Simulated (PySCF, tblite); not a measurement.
# CHF3NS+: diradical character, part 2 of 4

tblite 0.8.0 and PySCF 2.14.0. Atoms count from 0. Earlier steps stand in the parts before.

### 8 Diradical character: B3LYP/def2-SVP, geometry of multiplicity 3

Job settings and geometry (Å):

```
{"job": {"kind": "bs", "xc": "B3LYP", "basis": "def2-SVP", "rks": true, "grid": 1}, "charge": 1, "high_spin_multiplicity": 3}
N      0.657856     0.163708    -0.212059
C     -0.724374    -0.428117    -0.262808
F     -1.473146     0.315656     0.502984
F     -0.622942    -1.643056     0.196905
F     -1.111708    -0.401454    -1.490966
S      1.770175     0.337913     0.924958
H      1.510806     1.665058     1.186430
```

With the program's defaults for keys left out, this is: B3LYP/def2-SVP high-spin, broken-symmetry and restricted single points, gas phase.

Standard output:

```text
high-spin state, multiplicity 3
final grid: 34992 points
cycle   1  E = -790.3261592640  dE = -3.331e-02  |g| = 1.359e-01  |ddm| = 4.534e-01
cycle   2  E = -790.3163239624  dE =  9.835e-03  |g| = 2.065e-01  |ddm| = 2.519e-01
cycle   3  E = -790.3329896457  dE = -1.667e-02  |g| = 4.284e-02  |ddm| = 1.704e-01
cycle   4  E = -790.3338484981  dE = -8.589e-04  |g| = 1.078e-02  |ddm| = 4.114e-02
cycle   5  E = -790.3338979232  dE = -4.943e-05  |g| = 4.308e-03  |ddm| = 1.102e-02
cycle   6  E = -790.3339127527  dE = -1.483e-05  |g| = 9.221e-04  |ddm| = 7.679e-03
cycle   7  E = -790.3339135547  dE = -8.020e-07  |g| = 3.679e-04  |ddm| = 1.816e-03
cycle   8  E = -790.3339136818  dE = -1.271e-07  |g| = 1.041e-04  |ddm| = 6.918e-04
cycle   9  E = -790.3339136983  dE = -1.655e-08  |g| = 5.844e-05  |ddm| = 2.628e-04
cycle  10  E = -790.3339137019  dE = -3.553e-09  |g| = 3.193e-05  |ddm| = 1.115e-04
converged SCF energy = -790.3339137019

broken-symmetry state, M_S = 0, start: spins of the second site flipped
final grid: 34992 points
cycle   1  E = -790.3235255368  dE = -4.285e-03  |g| = 2.536e-02  |ddm| = 1.220e-01
cycle   2  E = -790.3231811058  dE =  3.444e-04  |g| = 4.276e-02  |ddm| = 6.719e-02
cycle   3  E = -790.3241731674  dE = -9.921e-04  |g| = 9.384e-03  |ddm| = 4.456e-02
cycle   4  E = -790.3243544211  dE = -1.813e-04  |g| = 5.656e-03  |ddm| = 3.148e-02
cycle   5  E = -790.3244396156  dE = -8.519e-05  |g| = 4.130e-03  |ddm| = 1.697e-02
cycle   6  E = -790.3245454069  dE = -1.058e-04  |g| = 3.929e-03  |ddm| = 2.271e-02
cycle   7  E = -790.3247365500  dE = -1.911e-04  |g| = 3.622e-03  |ddm| = 4.249e-02
cycle   8  E = -790.3251941213  dE = -4.576e-04  |g| = 3.200e-03  |ddm| = 1.121e-01
cycle   9  E = -790.3256523812  dE = -4.583e-04  |g| = 4.302e-03  |ddm| = 1.502e-01
cycle  10  E = -790.3254104393  dE =  2.419e-04  |g| = 3.167e-03  |ddm| = 8.817e-02
cycle  11  E = -790.3258377762  dE = -4.273e-04  |g| = 8.099e-03  |ddm| = 2.114e-01
cycle  12  E = -790.3258901591  dE = -5.238e-05  |g| = 6.908e-03  |ddm| = 3.766e-02
cycle  13  E = -790.3259124581  dE = -2.230e-05  |g| = 4.404e-03  |ddm| = 6.260e-03
cycle  14  E = -790.3259368939  dE = -2.444e-05  |g| = 1.296e-03  |ddm| = 1.405e-02
cycle  15  E = -790.3259580721  dE = -2.118e-05  |g| = 1.112e-03  |ddm| = 3.848e-02
cycle  16  E = -790.3259630794  dE = -5.007e-06  |g| = 1.250e-03  |ddm| = 2.825e-02
cycle  17  E = -790.3259642421  dE = -1.163e-06  |g| = 4.802e-04  |ddm| = 2.021e-03
cycle  18  E = -790.3259644749  dE = -2.328e-07  |g| = 1.156e-04  |ddm| = 1.359e-03
cycle  19  E = -790.3259645596  dE = -8.469e-08  |g| = 3.270e-05  |ddm| = 3.634e-03
cycle  20  E = -790.3259645607  dE = -1.094e-09  |g| = 2.514e-05  |ddm| = 2.574e-04
converged SCF energy = -790.3259645607

<S^2> high spin = 2.0088, broken symmetry = 0.8624
E(HS) - E(BS) = -1744.63 cm-1
J_noodleman = 1744.63 cm-1
J_unprojected = 872.32 cm-1
J_yamaguchi = 1521.84 cm-1

restricted closed-shell singlet
final grid: 34992 points
cycle   1  E = -790.0925066568  dE =  1.871e-01  |g| = 9.034e-01  |ddm| = 1.067e+00
cycle   2  E = -789.1163014843  dE =  9.762e-01  |g| = 2.129e+00  |ddm| = 2.377e+00
cycle   3  E = -790.3053395755  dE = -1.189e+00  |g| = 1.606e-01  |ddm| = 1.634e+00
cycle   4  E = -790.3117113398  dE = -6.372e-03  |g| = 8.096e-02  |ddm| = 2.470e-01
cycle   5  E = -790.3131018584  dE = -1.391e-03  |g| = 1.450e-02  |ddm| = 7.850e-02
cycle   6  E = -790.3131376198  dE = -3.576e-05  |g| = 4.470e-03  |ddm| = 1.440e-02
cycle   7  E = -790.3131412945  dE = -3.675e-06  |g| = 1.468e-03  |ddm| = 4.042e-03
cycle   8  E = -790.3131417221  dE = -4.276e-07  |g| = 5.080e-04  |ddm| = 1.522e-03
cycle   9  E = -790.3131417706  dE = -4.853e-08  |g| = 6.771e-05  |ddm| = 4.183e-04
cycle  10  E = -790.3131417725  dE = -1.850e-09  |g| = 4.978e-05  |ddm| = 1.697e-04
converged SCF energy = -790.3131417725
```

Wall time 10 s (1 thread of Arm Neoverse V1, shared host); peak memory 0.38 GiB.

Key values:

```
                                                                           quantity          value
                                                                      J (Yamaguchi)      1522 cm⁻¹
                                                      low less high spin, projected   8.7 kcal/mol
closed shell less high spin (no spin gap: the broken-symmetry state lies far lower)  13.0 kcal/mol
```

### 9 Diradical character: TPSSh/def2-SVP, geometry of multiplicity 3

The job, as its differences from that of step 8:

```diff
@@ -1,2 +1,2 @@
-{"job": {"kind": "bs", "xc": "B3LYP", "basis": "def2-SVP", "rks": true, "grid": 1}, "charge": 1, "high_spin_multiplicity": 3}
+{"job": {"kind": "bs", "xc": "TPSSh", "basis": "def2-SVP", "rks": true, "grid": 2}, "charge": 1, "high_spin_multiplicity": 3}
 N      0.657856     0.163708    -0.212059
```

Method: TPSSh/def2-SVP high-spin, broken-symmetry and restricted single points, gas phase.

Standard output:

```text
high-spin state, multiplicity 3
final grid: 74136 points
cycle   1  E = -790.3245638466  dE = -3.127e-02  |g| = 1.563e-01  |ddm| = 4.526e-01
cycle   2  E = -790.3105383017  dE =  1.403e-02  |g| = 2.482e-01  |ddm| = 2.831e-01
cycle   3  E = -790.3328498289  dE = -2.231e-02  |g| = 4.912e-02  |ddm| = 1.922e-01
cycle   4  E = -790.3339933093  dE = -1.143e-03  |g| = 1.323e-02  |ddm| = 5.029e-02
cycle   5  E = -790.3340716637  dE = -7.835e-05  |g| = 4.567e-03  |ddm| = 1.389e-02
cycle   6  E = -790.3340868037  dE = -1.514e-05  |g| = 1.113e-03  |ddm| = 7.781e-03
cycle   7  E = -790.3340877600  dE = -9.564e-07  |g| = 4.968e-04  |ddm| = 2.099e-03
cycle   8  E = -790.3340879010  dE = -1.410e-07  |g| = 2.243e-04  |ddm| = 7.032e-04
cycle   9  E = -790.3340879237  dE = -2.263e-08  |g| = 9.708e-05  |ddm| = 2.553e-04
cycle  10  E = -790.3340879290  dE = -5.331e-09  |g| = 3.138e-05  |ddm| = 1.291e-04
converged SCF energy = -790.3340879290

broken-symmetry state, M_S = 0, start: spins of the second site flipped
final grid: 74136 points
cycle   1  E = -790.3238927120  dE = -4.716e-03  |g| = 3.226e-02  |ddm| = 1.457e-01
cycle   2  E = -790.3223000088  dE =  1.593e-03  |g| = 6.716e-02  |ddm| = 9.011e-02
cycle   3  E = -790.3247140790  dE = -2.414e-03  |g| = 9.495e-03  |ddm| = 6.591e-02
cycle   4  E = -790.3248959328  dE = -1.819e-04  |g| = 6.707e-03  |ddm| = 3.349e-02
cycle   5  E = -790.3249939742  dE = -9.804e-05  |g| = 4.629e-03  |ddm| = 1.973e-02
cycle   6  E = -790.3251110822  dE = -1.171e-04  |g| = 4.361e-03  |ddm| = 2.655e-02
cycle   7  E = -790.3253833831  dE = -2.723e-04  |g| = 3.941e-03  |ddm| = 6.672e-02
cycle   8  E = -790.3258356003  dE = -4.522e-04  |g| = 3.327e-03  |ddm| = 1.348e-01
cycle   9  E = -790.3260262296  dE = -1.906e-04  |g| = 3.345e-03  |ddm| = 7.919e-02
cycle  10  E = -790.3258646110  dE =  1.616e-04  |g| = 4.913e-03  |ddm| = 6.524e-02
cycle  11  E = -790.3261629700  dE = -2.984e-04  |g| = 5.447e-03  |ddm| = 1.625e-01
cycle  12  E = -790.3262192198  dE = -5.625e-05  |g| = 3.696e-03  |ddm| = 5.687e-02
cycle  13  E = -790.3262286917  dE = -9.472e-06  |g| = 1.571e-03  |ddm| = 5.520e-03
cycle  14  E = -790.3262395236  dE = -1.083e-05  |g| = 8.896e-04  |ddm| = 2.622e-02
cycle  15  E = -790.3262418427  dE = -2.319e-06  |g| = 5.536e-04  |ddm| = 1.108e-02
cycle  16  E = -790.3262425950  dE = -7.523e-07  |g| = 2.270e-04  |ddm| = 9.030e-03
cycle  17  E = -790.3262426452  dE = -5.017e-08  |g| = 5.651e-05  |ddm| = 9.336e-04
cycle  18  E = -790.3262426487  dE = -3.479e-09  |g| = 2.642e-05  |ddm| = 5.528e-04
converged SCF energy = -790.3262426487

<S^2> high spin = 2.0094, broken symmetry = 0.8882
E(HS) - E(BS) = -1721.84 cm-1
J_noodleman = 1721.84 cm-1
J_unprojected = 860.92 cm-1
J_yamaguchi = 1535.65 cm-1

restricted closed-shell singlet
final grid: 74136 points
cycle   1  E = -790.0315387791  dE =  2.478e-01  |g| = 9.840e-01  |ddm| = 1.431e+00
cycle   2  E = -788.7958766120  dE =  1.236e+00  |g| = 2.358e+00  |ddm| = 2.764e+00
cycle   3  E = -790.2762944449  dE = -1.480e+00  |g| = 3.422e-01  |ddm| = 1.795e+00
cycle   4  E = -790.3078909430  dE = -3.160e-02  |g| = 1.288e-01  |ddm| = 4.498e-01
cycle   5  E = -790.3112757151  dE = -3.385e-03  |g| = 4.117e-02  |ddm| = 1.584e-01
cycle   6  E = -790.3115014888  dE = -2.258e-04  |g| = 2.310e-02  |ddm| = 4.038e-02
cycle   7  E = -790.3116198172  dE = -1.183e-04  |g| = 9.442e-03  |ddm| = 2.452e-02
cycle   8  E = -790.3116427977  dE = -2.298e-05  |g| = 2.561e-03  |ddm| = 1.049e-02
cycle   9  E = -790.3116449663  dE = -2.169e-06  |g| = 1.307e-03  |ddm| = 5.888e-03
cycle  10  E = -790.3116456304  dE = -6.640e-07  |g| = 3.498e-04  |ddm| = 4.626e-03
cycle  11  E = -790.3116456587  dE = -2.832e-08  |g| = 1.444e-04  |ddm| = 7.859e-04
cycle  12  E = -790.3116456631  dE = -4.376e-09  |g| = 5.057e-05  |ddm| = 2.477e-04
converged SCF energy = -790.3116456631
```

It took 31 s on 1 thread of Arm Neoverse V1, shared host; peak memory 0.46 GiB.

In short:

```
                                                                           quantity          value
                                                                      J (Yamaguchi)      1536 cm⁻¹
                                                      low less high spin, projected   8.8 kcal/mol
closed shell less high spin (no spin gap: the broken-symmetry state lies far lower)  14.1 kcal/mol
```

### 10 Diradical character: BHandHLYP/def2-SVP, other SCF options, geometry of multiplicity 3

The job, as its differences from that of step 9:

```diff
@@ -1,2 +1,2 @@
-{"job": {"kind": "bs", "xc": "TPSSh", "basis": "def2-SVP", "rks": true, "grid": 2}, "charge": 1, "high_spin_multiplicity": 3}
+{"job": {"kind": "bs", "xc": "BHandHLYP", "basis": "def2-SVP", "rks": true, "grid": 1, "scf": {"guess": "1e", "max_cycle": 91}}, "charge": 1, "high_spin_multiplicity": 3}
 N      0.657856     0.163708    -0.212059
```

With the program's defaults for keys left out, this is: BHandHLYP/def2-SVP high-spin, broken-symmetry and restricted single points, gas phase.

Standard output:

```text
high-spin state, multiplicity 3
final grid: 34992 points
cycle   1  E = -623.9293140320  dE =  1.263e+02  |g| = 7.592e+00  |ddm| = 4.426e+01
cycle   2  E = -540.2617867957  dE =  8.367e+01  |g| = 9.001e+00  |ddm| = 4.656e+01
cycle   3  E = -773.2600620915  dE = -2.330e+02  |g| = 4.675e+00  |ddm| = 1.427e+01
cycle   4  E = -767.9872041459  dE =  5.273e+00  |g| = 4.805e+00  |ddm| = 8.843e+00
cycle   5  E = -777.3659702099  dE = -9.379e+00  |g| = 4.048e+00  |ddm| = 7.375e+00
cycle   6  E = -780.0786121860  dE = -2.713e+00  |g| = 3.816e+00  |ddm| = 1.573e+00
cycle   7  E = -781.7519815753  dE = -1.673e+00  |g| = 3.330e+00  |ddm| = 9.504e-01
cycle   8  E = -787.6741184088  dE = -5.922e+00  |g| = 1.894e+00  |ddm| = 3.718e+00
cycle   9  E = -788.8372260370  dE = -1.163e+00  |g| = 1.267e+00  |ddm| = 2.509e+00
cycle  10  E = -789.8885904660  dE = -1.051e+00  |g| = 6.977e-01  |ddm| = 2.612e+00
cycle  11  E = -790.1211141479  dE = -2.325e-01  |g| = 2.084e-01  |ddm| = 5.477e-01
cycle  12  E = -790.1472052196  dE = -2.609e-02  |g| = 8.611e-02  |ddm| = 2.391e-01
cycle  13  E = -790.1513292614  dE = -4.124e-03  |g| = 3.292e-02  |ddm| = 9.103e-02
cycle  14  E = -790.1521654494  dE = -8.362e-04  |g| = 1.196e-02  |ddm| = 4.570e-02
cycle  15  E = -790.1523627011  dE = -1.973e-04  |g| = 5.236e-03  |ddm| = 2.165e-02
cycle  16  E = -790.1524201893  dE = -5.749e-05  |g| = 2.714e-03  |ddm| = 1.360e-02
cycle  17  E = -790.1524341983  dE = -1.401e-05  |g| = 1.118e-03  |ddm| = 6.797e-03
cycle  18  E = -790.1524377473  dE = -3.549e-06  |g| = 7.343e-04  |ddm| = 3.829e-03
cycle  19  E = -790.1524386497  dE = -9.024e-07  |g| = 2.851e-04  |ddm| = 2.028e-03
cycle  20  E = -790.1524387884  dE = -1.387e-07  |g| = 1.445e-04  |ddm| = 8.749e-04
cycle  21  E = -790.1524388091  dE = -2.061e-08  |g| = 5.384e-05  |ddm| = 2.624e-04
cycle  22  E = -790.1524388136  dE = -4.525e-09  |g| = 2.587e-05  |ddm| = 1.358e-04
converged SCF energy = -790.1524388136

broken-symmetry state, M_S = 0, start: spins of the second site flipped
final grid: 34992 points
cycle   1  E = -790.1402121235  dE = -6.862e-03  |g| = 2.598e-02  |ddm| = 1.137e-01
cycle   2  E = -790.1410171126  dE = -8.050e-04  |g| = 1.497e-02  |ddm| = 4.933e-02
cycle   3  E = -790.1412560738  dE = -2.390e-04  |g| = 1.447e-02  |ddm| = 2.810e-02
cycle   4  E = -790.1414858213  dE = -2.297e-04  |g| = 5.046e-03  |ddm| = 2.381e-02
cycle   5  E = -790.1415825494  dE = -9.673e-05  |g| = 3.721e-03  |ddm| = 1.780e-02
cycle   6  E = -790.1416612446  dE = -7.870e-05  |g| = 2.851e-03  |ddm| = 1.779e-02
cycle   7  E = -790.1417146776  dE = -5.343e-05  |g| = 2.571e-03  |ddm| = 1.341e-02
cycle   8  E = -790.1418129228  dE = -9.825e-05  |g| = 2.262e-03  |ddm| = 2.732e-02
cycle   9  E = -790.1419561503  dE = -1.432e-04  |g| = 1.806e-03  |ddm| = 4.831e-02
cycle  10  E = -790.1420554307  dE = -9.928e-05  |g| = 1.392e-03  |ddm| = 4.559e-02
cycle  11  E = -790.1421132256  dE = -5.779e-05  |g| = 9.888e-04  |ddm| = 4.011e-02
cycle  12  E = -790.1421370335  dE = -2.381e-05  |g| = 5.955e-04  |ddm| = 2.821e-02
cycle  13  E = -790.1421451688  dE = -8.135e-06  |g| = 3.239e-04  |ddm| = 2.423e-02
cycle  14  E = -790.1421455086  dE = -3.397e-07  |g| = 1.247e-04  |ddm| = 2.421e-03
cycle  15  E = -790.1421456210  dE = -1.125e-07  |g| = 1.271e-04  |ddm| = 3.418e-03
cycle  16  E = -790.1421456438  dE = -2.273e-08  |g| = 3.440e-05  |ddm| = 3.478e-04
cycle  17  E = -790.1421456452  dE = -1.375e-09  |g| = 2.836e-05  |ddm| = 2.248e-04
converged SCF energy = -790.1421456452

<S^2> high spin = 2.0160, broken symmetry = 0.9728
E(HS) - E(BS) = -2259.09 cm-1
J_noodleman = 2259.09 cm-1
J_unprojected = 1129.54 cm-1
J_yamaguchi = 2165.49 cm-1

restricted closed-shell singlet
final grid: 34992 points
cycle   1  E = -624.2975616197  dE =  1.247e+02  |g| = 1.054e+01  |ddm| = 6.200e+01
cycle   2  E = -540.1704094152  dE =  8.413e+01  |g| = 1.294e+01  |ddm| = 6.505e+01
cycle   3  E = -772.1677844927  dE = -2.320e+02  |g| = 6.686e+00  |ddm| = 1.889e+01
cycle   4  E = -764.6075454193  dE =  7.560e+00  |g| = 7.021e+00  |ddm| = 1.550e+01
cycle   5  E = -776.0857654222  dE = -1.148e+01  |g| = 5.530e+00  |ddm| = 1.445e+01
cycle   6  E = -779.7135621949  dE = -3.628e+00  |g| = 5.563e+00  |ddm| = 2.863e+00
cycle   7  E = -781.1707638602  dE = -1.457e+00  |g| = 5.168e+00  |ddm| = 1.017e+00
cycle   8  E = -784.5752759131  dE = -3.405e+00  |g| = 4.098e+00  |ddm| = 2.720e+00
cycle   9  E = -785.8791854304  dE = -1.304e+00  |g| = 3.038e+00  |ddm| = 2.052e+00
cycle  10  E = -777.8034934593  dE =  8.076e+00  |g| = 5.199e+00  |ddm| = 1.046e+01
cycle  11  E = -789.8697366519  dE = -1.207e+01  |g| = 1.089e+00  |ddm| = 8.115e+00
cycle  12  E = -790.0950862681  dE = -2.253e-01  |g| = 2.948e-01  |ddm| = 9.103e-01
cycle  13  E = -790.1080901458  dE = -1.300e-02  |g| = 1.634e-01  |ddm| = 3.005e-01
cycle  14  E = -790.1134831284  dE = -5.393e-03  |g| = 4.503e-02  |ddm| = 1.324e-01
cycle  15  E = -790.1153580557  dE = -1.875e-03  |g| = 2.305e-02  |ddm| = 1.166e-01
cycle  16  E = -790.1164051439  dE = -1.047e-03  |g| = 1.620e-02  |ddm| = 8.525e-02
cycle  17  E = -790.1172392333  dE = -8.341e-04  |g| = 1.322e-02  |ddm| = 7.969e-02
cycle  18  E = -790.1184062298  dE = -1.167e-03  |g| = 9.769e-03  |ddm| = 1.403e-01
cycle  19  E = -790.1194096099  dE = -1.003e-03  |g| = 1.005e-02  |ddm| = 2.163e-01
cycle  20  E = -790.1194962068  dE = -8.660e-05  |g| = 3.132e-03  |ddm| = 2.638e-02
cycle  21  E = -790.1195902633  dE = -9.406e-05  |g| = 4.336e-03  |ddm| = 8.476e-02
cycle  22  E = -790.1195978284  dE = -7.565e-06  |g| = 1.361e-03  |ddm| = 6.976e-03
cycle  23  E = -790.1195989783  dE = -1.150e-06  |g| = 9.745e-04  |ddm| = 7.843e-03
cycle  24  E = -790.1195992794  dE = -3.011e-07  |g| = 9.519e-05  |ddm| = 2.052e-03
cycle  25  E = -790.1195992839  dE = -4.557e-09  |g| = 3.121e-05  |ddm| = 3.929e-04
converged SCF energy = -790.1195992839
```

Run time: 13 s. Hardware: 1 thread of Arm Neoverse V1, shared host; peak memory 0.46 GiB.

From this job:

```
                                                                           quantity          value
                                                                      J (Yamaguchi)      2165 cm⁻¹
                                                      low less high spin, projected  12.5 kcal/mol
closed shell less high spin (no spin gap: the broken-symmetry state lies far lower)  20.6 kcal/mol
```

### 11 Diradical character: CASSCF and SC-NEVPT2/def2-SVP (4,4), geometry of multiplicity 3

Job settings and geometry (Å):

```
{"job": {"kind": "cas", "basis": "def2-SVP", "active": "natural", "max": 4, "thr": 0.006, "orbitals": "average"}, "charge": 1, "high_spin_multiplicity": 3}
N      0.657856     0.163708    -0.212059
C     -0.724374    -0.428117    -0.262808
F     -1.473146     0.315656     0.502984
F     -0.622942    -1.643056     0.196905
F     -1.111708    -0.401454    -1.490966
S      1.770175     0.337913     0.924958
H      1.510806     1.665058     1.186430
```

Method: CASSCF and SC-NEVPT2/def2-SVP spin states, gas phase.

Standard output:

```text
start orbitals: natural orbitals of the high-spin HF determinant (converged)
active space: 4 electrons in 4 orbitals, 26 closed; orbitals optimised for multiplicities 3 1
macro   0  E = -787.9009896009  dE =  0.000e+00  |g| = 1.413e-01
macro   1  E = -787.9072303262  dE = -6.241e-03  |g| = 6.264e-02
macro   2  E = -787.9093206972  dE = -2.090e-03  |g| = 5.585e-02
macro   3  E = -787.9102763682  dE = -9.557e-04  |g| = 2.989e-02
macro   4  E = -787.9110711268  dE = -7.948e-04  |g| = 1.731e-02
macro   5  E = -787.9114501489  dE = -3.790e-04  |g| = 1.767e-02
macro   6  E = -787.9116539058  dE = -2.038e-04  |g| = 1.297e-02
macro   7  E = -787.9117449732  dE = -9.107e-05  |g| = 8.818e-03
macro   8  E = -787.9117808854  dE = -3.591e-05  |g| = 1.011e-02
macro   9  E = -787.9117994101  dE = -1.852e-05  |g| = 6.155e-03
macro  10  E = -787.9118080393  dE = -8.629e-06  |g| = 3.233e-03
macro  11  E = -787.9118126227  dE = -4.583e-06  |g| = 2.806e-03
macro  12  E = -787.9118142675  dE = -1.645e-06  |g| = 2.557e-03
macro  13  E = -787.9118154277  dE = -1.160e-06  |g| = 2.565e-03
macro  14  E = -787.9118158255  dE = -3.978e-07  |g| = 2.325e-03
macro  15  E = -787.9118160899  dE = -2.644e-07  |g| = 3.622e-04
macro  16  E = -787.9118161798  dE = -8.985e-08  |g| = 5.107e-04
macro  17  E = -787.9118162249  dE = -4.509e-08  |g| = 3.671e-04
macro  18  E = -787.9118162561  dE = -3.122e-08  |g| = 1.742e-04
CASSCF converged, mean energy = -787.9118162561
2S+1 = 3  root 0  E(CAS) = -787.91033226  E(NEVPT2) = -788.83121074  occupations 1.987 1.004 0.997 0.012
2S+1 = 3  root 1  E(CAS) = -787.81072831  E(NEVPT2) = -788.72721757  occupations 1.994 1.001 0.998 0.007
2S+1 = 1  root 0  E(CAS) = -787.91330026  E(NEVPT2) = -788.82018765  occupations 1.970 1.759 0.257 0.014
2S+1 = 1  root 1  E(CAS) = -787.86930600  E(NEVPT2) = -788.80552957  occupations 1.984 1.439 0.574 0.003
2S+1 = 1  root 2  E(CAS) = -787.73785535  E(NEVPT2) = -788.70474980  occupations 1.972 1.919 0.104 0.004
D(spin-spin) = 0.6048 cm-1, E/D = 0.059
D(spin-orbit) = 1.2101 cm-1, D(total) = 1.7347 cm-1, E/D = 0.007
```

Wall time 4.2 s (1 thread of Arm Neoverse V1, shared host); peak memory 0.46 GiB.

In short:

```
                   quantity         value
                 J (CASSCF)     -326 cm⁻¹
                 J (NEVPT2)     1210 cm⁻¹
low less high spin (NEVPT2)  6.9 kcal/mol
         diradical index y0          0.26
               zero-field D    1.735 cm⁻¹
```

### 12 Diradical character: CASSCF and SC-NEVPT2/def2-SVP (2,2), geometry of multiplicity 1

Job settings and geometry (Å):

```
{"job": {"kind": "cas", "basis": "def2-SVP", "active": "magnetic"}, "charge": 1, "high_spin_multiplicity": 3}
N      0.267275     0.644133     0.110430
C     -0.766599    -0.386723    -0.215078
F     -1.857396     0.037311     0.348176
F     -0.425753    -1.569337     0.248778
F     -0.841303    -0.400753    -1.510976
S      1.512528     0.224961     0.912900
H      2.117915     1.460116     0.951214
```

Method: CASSCF and SC-NEVPT2/def2-SVP spin states, gas phase.

Standard output:

```text
start orbitals: natural orbitals of the high-spin HF determinant (converged)
active space: 2 electrons in 2 orbitals, 27 closed; orbitals optimised for multiplicities 3 1
macro   0  E = -787.8784515230  dE =  0.000e+00  |g| = 3.736e-01
macro   1  E = -787.8864724822  dE = -8.021e-03  |g| = 2.799e-01
macro   2  E = -787.8916229442  dE = -5.150e-03  |g| = 3.562e-02
macro   3  E = -787.8918306756  dE = -2.077e-04  |g| = 1.347e-02
macro   4  E = -787.8918947297  dE = -6.405e-05  |g| = 8.705e-03
macro   5  E = -787.8919067998  dE = -1.207e-05  |g| = 4.261e-03
macro   6  E = -787.8919094454  dE = -2.646e-06  |g| = 1.130e-03
macro   7  E = -787.8919096795  dE = -2.341e-07  |g| = 4.285e-04
macro   8  E = -787.8919097193  dE = -3.972e-08  |g| = 1.492e-04
CASSCF converged, mean energy = -787.8919097193
2S+1 = 3  root 0  E(CAS) = -787.86955510  E(NEVPT2) = -788.82036411  occupations 1.000 1.000
2S+1 = 1  root 0  E(CAS) = -787.91426433  E(NEVPT2) = -788.88592519  occupations 1.978 0.022
2S+1 = 1  root 1  E(CAS) = -787.81036934  E(NEVPT2) = -788.77675953  occupations 1.002 0.998
2S+1 = 1  root 2  E(CAS) = -787.63314426  E(NEVPT2) = -788.62625938  occupations 1.978 0.022
D(spin-spin) = 0.8775 cm-1, E/D = 0.051
D(spin-orbit) = -0.2763 cm-1, D(total) = 0.6356 cm-1, E/D = 0.052
```

Run time: 3.5 s. Hardware: 1 thread of Arm Neoverse V1, shared host; peak memory 0.46 GiB.

Key values:

```
                   quantity           value
low less high spin (NEVPT2)  -41.1 kcal/mol
         diradical index y0            0.02
               zero-field D      0.636 cm⁻¹
```

(Continued in part 3 of 4.)
